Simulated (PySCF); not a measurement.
# C3H7NO2: NMR shifts, electronic excitations and K edges in gas and solvents, part 2 of 2

PySCF 2.14.0. Atoms count from 0. Earlier steps stand in the parts before.

## Step 8: TDDFT and polarisability: B3LYP/def2-SVPD in chloroform

The job: settings as JSON, then the geometry in Å.

```
{"job": {"kind": "uv", "xc": "B3LYP", "basis": "def2-SVPD", "solvent": "chloroform", "nstates": 6, "ntriplets": 0}, "charge": 0, "multiplicity": 1}
C     -1.392705     0.283732     0.560593
C     -0.421603    -0.790801     0.099060
C      0.691813    -0.267158    -0.779513
N      1.597939     0.688079    -0.056261
O      1.792097     0.491221     1.120868
O      2.098052     1.567601    -0.715434
H     -2.211458    -0.154137     1.149626
H     -1.841774     0.816774    -0.292548
H     -0.887968     1.024804     1.198781
H     -0.951667    -1.564176    -0.481052
H      0.028775    -1.297856     0.965591
H      0.336044     0.283268    -1.659903
H      1.359642    -1.073278    -1.120137
```

Level: TDDFT B3LYP/def2-SVPD, vertical, IEF-PCM chloroform (non-equilibrium linear response), core orbitals frozen in the response.

The log of the run:

```text
coarse grid: 10832 points
cycle   1  E = -323.1268021099  dE =  9.700e-01  |g| = 1.141e+00  |ddm| = 4.865e+00
cycle   2  E = -322.5853721071  dE =  5.414e-01  |g| = 2.125e+00  |ddm| = 2.853e+00
cycle   3  E = -323.3673270697  dE = -7.820e-01  |g| = 1.039e-01  |ddm| = 1.897e+00
cycle   4  E = -323.3686781274  dE = -1.351e-03  |g| = 7.654e-02  |ddm| = 2.032e-01
cycle   5  E = -323.3699860546  dE = -1.308e-03  |g| = 2.351e-02  |ddm| = 9.632e-02
cycle   6  E = -323.3700733553  dE = -8.730e-05  |g| = 1.013e-02  |ddm| = 2.431e-02
cycle   7  E = -323.3700931676  dE = -1.981e-05  |g| = 1.611e-03  |ddm| = 9.260e-03
cycle   8  E = -323.3700936609  dE = -4.933e-07  |g| = 3.785e-04  |ddm| = 1.808e-03
final grid: 104640 points
cycle   9  E = -323.4358150880  dE = -3.438e-05  |g| = 5.579e-03  |ddm| = 9.056e-02
cycle  10  E = -323.4358055890  dE =  9.499e-06  |g| = 8.966e-03  |ddm| = 1.462e-02
cycle  11  E = -323.4358217701  dE = -1.618e-05  |g| = 1.188e-03  |ddm| = 8.512e-03
cycle  12  E = -323.4358220399  dE = -2.698e-07  |g| = 2.426e-04  |ddm| = 1.240e-03
cycle  13  E = -323.4358220409  dE = -9.501e-10  |g| = 2.392e-04  |ddm| = 3.833e-04
cycle  14  E = -323.4358220518  dE = -1.092e-08  |g| = 2.870e-05  |ddm| = 1.971e-04
cycle  15  E = -323.4358220520  dE = -1.695e-10  |g| = 6.890e-06  |ddm| = 4.822e-05
converged SCF energy = -323.4358220520

Static polarisability (au): isotropic 67.253, principal 58.560 67.363 75.835

Singlet excitations
state   eV       nm        f      main configurations
  1   4.3469    285.2   0.00009   H->L 0.95
  2   4.6402    267.2   0.00003   H-1->L 0.95
  3   6.2906    197.1   0.00301   H-3->L 0.89, H-2->L 0.10
  4   6.6797    185.6   0.03077   H-4->L 0.57, H-5->L 0.28, H-2->L 0.12
  5   6.7609    183.4   0.02557   H-5->L 0.69, H-4->L 0.28
  6   6.9894    177.4   0.17289   H-2->L 0.70, H-4->L 0.14, H-3->L 0.08
```

Wall time 15 s (1 thread of Intel Xeon Platinum 8375C at 2.90GHz, shared host); peak memory 0.93 GiB.

In short: HOMO -8.59 eV, LUMO -2.32 eV; lowest singlet 4.35 eV.

## Step 9: TDDFT and polarisability: B3LYP/def2-SVPD in tetrahydrofuran

Same as in step 8 but for these lines:

```diff
@@ -1,2 +1,2 @@
-{"job": {"kind": "uv", "xc": "B3LYP", "basis": "def2-SVPD", "solvent": "chloroform", "nstates": 6, "ntriplets": 0}, "charge": 0, "multiplicity": 1}
+{"job": {"kind": "uv", "xc": "B3LYP", "basis": "def2-SVPD", "solvent": "tetrahydrofuran", "nstates": 6, "ntriplets": 0}, "charge": 0, "multiplicity": 1}
 C     -1.392705     0.283732     0.560593
```

Method: TDDFT B3LYP/def2-SVPD, vertical, IEF-PCM tetrahydrofuran (non-equilibrium linear response), core orbitals frozen in the response.

The log of the run:

```text
coarse grid: 10832 points
cycle   1  E = -323.1290465676  dE =  9.678e-01  |g| = 1.139e+00  |ddm| = 4.865e+00
cycle   2  E = -322.5939233930  dE =  5.351e-01  |g| = 2.115e+00  |ddm| = 2.825e+00
cycle   3  E = -323.3684809108  dE = -7.746e-01  |g| = 1.023e-01  |ddm| = 1.877e+00
cycle   4  E = -323.3698288342  dE = -1.348e-03  |g| = 7.418e-02  |ddm| = 2.008e-01
cycle   5  E = -323.3710994247  dE = -1.271e-03  |g| = 1.899e-02  |ddm| = 9.386e-02
cycle   6  E = -323.3711483407  dE = -4.892e-05  |g| = 1.049e-02  |ddm| = 2.135e-02
cycle   7  E = -323.3711693861  dE = -2.105e-05  |g| = 1.605e-03  |ddm| = 9.153e-03
cycle   8  E = -323.3711698747  dE = -4.886e-07  |g| = 3.701e-04  |ddm| = 1.762e-03
final grid: 104640 points
cycle   9  E = -323.4368892371  dE = -3.440e-05  |g| = 5.571e-03  |ddm| = 9.047e-02
cycle  10  E = -323.4368798947  dE =  9.342e-06  |g| = 8.918e-03  |ddm| = 1.458e-02
cycle  11  E = -323.4368959170  dE = -1.602e-05  |g| = 1.171e-03  |ddm| = 8.449e-03
cycle  12  E = -323.4368961807  dE = -2.637e-07  |g| = 2.203e-04  |ddm| = 1.218e-03
cycle  13  E = -323.4368961813  dE = -6.171e-10  |g| = 2.205e-04  |ddm| = 3.578e-04
cycle  14  E = -323.4368961906  dE = -9.207e-09  |g| = 2.967e-05  |ddm| = 1.822e-04
cycle  15  E = -323.4368961907  dE = -1.808e-10  |g| = 6.778e-06  |ddm| = 4.709e-05
converged SCF energy = -323.4368961907

Static polarisability (au): isotropic 69.418, principal 60.272 69.674 78.307

Singlet excitations
state   eV       nm        f      main configurations
  1   4.3572    284.6   0.00010   H->L 0.95
  2   4.6457    266.9   0.00004   H-1->L 0.94
  3   6.2344    198.9   0.00277   H-3->L 0.87, H-2->L 0.13
  4   6.6312    187.0   0.02529   H-4->L 0.51, H-5->L 0.35, H-2->L 0.09
  5   6.7062    184.9   0.02543   H-5->L 0.61, H-4->L 0.36
  6   6.9995    177.1   0.17576   H-2->L 0.70, H-4->L 0.11, H-3->L 0.10
```

It took 15 s on 1 thread of Intel Xeon Platinum 8375C at 2.90GHz, shared host; peak memory 0.93 GiB.

This run: HOMO -8.61 eV, LUMO -2.33 eV; lowest singlet 4.36 eV.

## Step 10: Core excitations: BHandHLYP/aug-pcX-1+pcseg-1

Same as in step 9 but for these lines:

```diff
@@ -1,2 +1,2 @@
-{"job": {"kind": "uv", "xc": "B3LYP", "basis": "def2-SVPD", "solvent": "tetrahydrofuran", "nstates": 6, "ntriplets": 0}, "charge": 0, "multiplicity": 1}
+{"job": {"kind": "xas", "xc": "BHandHLYP", "basis": {"default": "aug-pcX-1", "H": "pcseg-1"}}, "charge": 0, "multiplicity": 1}
 C     -1.392705     0.283732     0.560593
```

Method: core-valence-separated TDA BHandHLYP/aug-pcX-1 H:pcseg-1, K edges, non-relativistic, gas phase.

The log of the run:

```text
coarse grid: 10832 points
cycle   1  E = -323.1322425756  dE =  1.148e+00  |g| = 1.129e+00  |ddm| = 4.040e+00
cycle   2  E = -322.9212751069  dE =  2.110e-01  |g| = 1.684e+00  |ddm| = 1.919e+00
cycle   3  E = -323.3625365648  dE = -4.413e-01  |g| = 5.713e-02  |ddm| = 1.072e+00
cycle   4  E = -323.3631359824  dE = -5.994e-04  |g| = 3.254e-02  |ddm| = 1.323e-01
cycle   5  E = -323.3633744179  dE = -2.384e-04  |g| = 8.480e-03  |ddm| = 5.101e-02
cycle   6  E = -323.3633847808  dE = -1.036e-05  |g| = 5.810e-03  |ddm| = 1.258e-02
cycle   7  E = -323.3633909033  dE = -6.123e-06  |g| = 1.360e-03  |ddm| = 5.159e-03
final grid: 104640 points
cycle   8  E = -323.4102383605  dE = -7.622e-05  |g| = 4.229e-03  |ddm| = 5.352e-02
cycle   9  E = -323.4102358664  dE =  2.494e-06  |g| = 5.517e-03  |ddm| = 9.023e-03
cycle  10  E = -323.4102412751  dE = -5.409e-06  |g| = 1.153e-03  |ddm| = 4.976e-03
cycle  11  E = -323.4102414839  dE = -2.088e-07  |g| = 4.289e-04  |ddm| = 1.281e-03
cycle  12  E = -323.4102415176  dE = -3.366e-08  |g| = 1.283e-04  |ddm| = 4.484e-04
cycle  13  E = -323.4102415202  dE = -2.674e-09  |g| = 1.379e-05  |ddm| = 8.599e-05
cycle  14  E = -323.4102415203  dE = -1.031e-10  |g| = 7.291e-06  |ddm| = 3.352e-05
converged SCF energy = -323.4102415203

C K edge
   eV          f      from atoms
  285.152   0.00047   C0
  285.223   0.00215   C1
  285.365   0.00063   C2
  285.505   0.00979   C0
  285.879   0.01939   C1
  286.164   0.02953   C0
  286.454   0.01607   C0
  286.613   0.02593   C1
  286.794   0.01175   C0
  286.832   0.06024   C2
  287.176   0.00541   C1
  287.354   0.02420   C2
  287.396   0.00462   C0
  287.461   0.00297   C1
  287.684   0.00920   C0
  287.739   0.03546   C2

N K edge
   eV          f      from atoms
  400.221   0.07825   N3
  407.588   0.04377   N3
  407.788   0.00245   N3
  408.704   0.00013   N3
  408.766   0.00047   N3
  408.822   0.00028   N3
  409.519   0.00225   N3
  409.830   0.00263   N3

O K edge
   eV          f      from atoms
  528.909   0.04343   O5
  528.954   0.04263   O4
  534.844   0.00075   O5 O4
  534.847   0.00092   O4 O5
  535.634   0.00277   O4
  535.714   0.00421   O5
  535.783   0.00696   O4
  535.823   0.00251   O5
  535.827   0.00294   O4
  535.870   0.00614   O5
  536.228   0.01194   O4
  536.306   0.02267   O5
```

Wall time 18 s (1 thread of Intel Xeon Platinum 8375C at 2.90GHz, shared host); peak memory 0.96 GiB.

## Step 11: Side by side: NMR shifts

Shifts (ppm) of some atoms, chosen among heavy atoms and hydrogens apart, means over like atoms, with basis size and wall time:

| run | C2 | C1 | C0 | H11 | H9 | N3 | O4 | functions | time |
| --- | --- | --- | --- | --- | --- | --- | --- | --- | --- |
| PBE0/pcSseg-1 in chloroform | 79.8 | 22.6 | 12.6 | 4.26 | 1.90 | 422.1 | 657.2 | 137 | 11 s |
| PBE0/pcSseg-1 in tetrahydrofuran | 80.2 | 22.7 | 12.6 | 4.30 | 1.91 | 423.6 | 655.6 | 137 | 9.5 s |
| WP04/pcSseg-1 in chloroform | 82.7 | 25.4 | 14.6 | 4.25 | 1.92 | 422.9 | 671.3 | 137 | 9.6 s |
| wB97X-D/pcSseg-1 in chloroform | 80.5 | 22.3 | 12.7 | 4.24 | 1.87 | 428.3 | 658.1 | 137 | 12 s |
| measured | 77.4 | 21.2 | 10.8 | 4.28 | 2.01 | – | – | – | – |

Measured: solution, not stated per compound (mostly CDCl3 or CCl4); Pretsch, Buehlmann, Badertscher, Structure Determination of Organic Compounds, 4th ed. (2009).

## Step 12: Run by run: electronic excitations

Excitations and ground-state properties, with basis size and wall time:

| run | lowest singlet (eV) | brightest (eV) | f | gap (eV) | α (Å³) | μ (D) | functions | time |
| --- | --- | --- | --- | --- | --- | --- | --- | --- |
| B3LYP/def2-SVPD | 4.28 | 7.00 | 0.110 | 6.23 | 8.17 | 3.77 | 182 | 17 s |
| B3LYP/def2-SVPD in chloroform | 4.35 | 6.99 | 0.173 | 6.28 | 9.97 | 4.47 | 182 | 15 s |
| B3LYP/def2-SVPD in tetrahydrofuran | 4.36 | 7.00 | 0.176 | 6.28 | 10.29 | 4.58 | 182 | 15 s |

The continuum's effect on the ground state:

| solvent | ε | polarisation energy (Eh) | μ (D) |
| --- | --- | --- | --- |
| chloroform | 4.71 | -0.0082 | 4.47 |
| tetrahydrofuran | 7.43 | -0.0096 | 4.58 |

## Step 13: Results

The summary covers parts 1 to 2.

| quantity | value |
| --- | --- |
| point group | C1 |
| rotational constants (main isotopes) | 6.65, 2.43, 2.28 GHz |
| 13C shifts against TMS (PBE0/pcSseg-1, chloroform) | 79.8, 22.6, 12.6 ppm |
| 1H shifts against TMS (PBE0/pcSseg-1, chloroform, means over atoms taken as alike) | 4.26, 1.90, 0.96 ppm |
| 15N shifts against NH3 (PBE0/pcSseg-1, chloroform) | 422.1 ppm |
| 17O shifts against H2O (PBE0/pcSseg-1, chloroform, means over atoms taken as alike) | 657.2 ppm |
| measured, and computed on the same scale | C2 δ 77.4, 79.8; C1 δ 21.2, 22.6; C0 δ 10.8, 12.6; H11 δ 4.28, 4.26; H9 δ 2.01, 1.90; H6 δ 1.03, 0.96 ppm |
| lowest singlet (B3LYP/def2-SVPD) | 4.28 eV (289 nm), f = 0.000 |
| brightest single state of those computed | state 4, 7.00 eV, f = 0.110 |
| C K edge | first line 285.15 eV, strongest 286.83 eV (f = 0.060) |
| N K edge | first line 400.22 eV, strongest 400.22 eV (f = 0.078) |
| O K edge | first line 528.91 eV, strongest 528.91 eV (f = 0.043) |
| range of the shift of O4 (PBE0/pcSseg-1 runs) | 655.6 to 657.2 ppm |
| range of the lowest singlet | 4.28 to 4.36 eV |

In words: Over 16 steps the energy fell by 0.122 eV; of the close pairs, C0–C1 changed most, 1.491 to 1.520 Å. H11, H12 (mean) (hydrogen on an sp3 CH2 bonded to N) lies farthest downfield among hydrogen, at 4.26 ppm; its carbon carries N, an electronegative neighbour. 3 measured 13C shifts can be compared: mean absolute error 1.9 ppm, mean signed error +1.9 ppm. 3 measured 1H shifts can be compared: mean absolute error 0.07 ppm, mean signed error -0.07 ppm. Vibration and temperature are missing from the calculation, and it holds one conformer, so part of the miss against the measured shifts is not the functional's. At the C edge the strongest single line lifts a 1s electron of C2 into several orbitals, led by LUMO+1 (weight 0.22), 1.7 eV above the first line. At the N edge the strongest single line lifts a 1s electron of N3 into LUMO (weight 0.91), and it is the first line. At the O edge the strongest single line lifts a 1s electron of O5 into LUMO (weight 0.90), and it is the first line. Absolute edge energies from this method are off by several eV; spacings are better. The lowest singlet runs from 4.28 eV (B3LYP/def2-SVPD) to 4.36 eV (B3LYP/def2-SVPD in tetrahydrofuran), while the orbital gap spans 6.23 to 6.28 eV. The lowest state need not be the same one in every run. The continuum holds electrostatics alone: no hydrogen bonds to the solvent, and the gas-phase geometry is kept.
